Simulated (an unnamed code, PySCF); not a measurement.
System: CH$_{6}$BO$_{2}$Si, charge 0, multiplicity 2. It need not be the lowest isomer of its formula. SMILES: C[SiH]B(O)O
Structure (B3LYP-D3(BJ)/def2-TZVP (unnamed code) minimum search):
```xyz
11

C     -2.2860     0.5697    -0.2389
Si    -0.8488    -0.6395    -0.3470
B      0.9705     0.0389     0.1669
O      1.2057     1.3793     0.0619
O      2.0139    -0.7645     0.5557
H     -2.5679     0.7441     0.8030
H     -3.1642     0.1960    -0.7672
H     -2.0003     1.5274    -0.6755
H     -1.1913    -1.9637     0.2450
H      2.1162     1.6155     0.2841
H      1.7970    -1.6980     0.6264
```
Charge 0, spin multiplicity 2.


Wanted: enthalpy of formation at 298 K (from the atomisation energy, B3LYP-D3(BJ)/def2-TZVP harmonic zero-point and thermal terms from PySCF, and the atoms' enthalpies of formation in the G2/97 table, which holds older values for B and Si; no spin-orbit terms, and no core term in the frozen-core levels), in kJ/mol. Valence correlation only, unless marked. Open shells are spin-unrestricted. Spin-orbit coupling is left out. Non-relativistic. The coupled-cluster limit lacks core correlation, which all-electron functionals hold. CBS(X,Y): correlation extrapolated as X^-3; Hartree-Fock from the larger set.

```json
[
 {"level": "HF/6-31G", "program": "unnamed code", "enthalpy of formation at 298 K (kJ/mol)": "919.5"},
 {"level": "HF/cc-pV(T+d)Z", "program": "unnamed code", "enthalpy of formation at 298 K (kJ/mol)": "605.6"}
]
```

### Question
What does CCSD(T)/CBS(cc-pV(T+d)Z,cc-pV(Q+d)Z) (unnamed code) give?

### Answer
-485.4 kJ/mol, so HF/cc-pV(T+d)Z differs from it by 1091.0 kJ/mol.
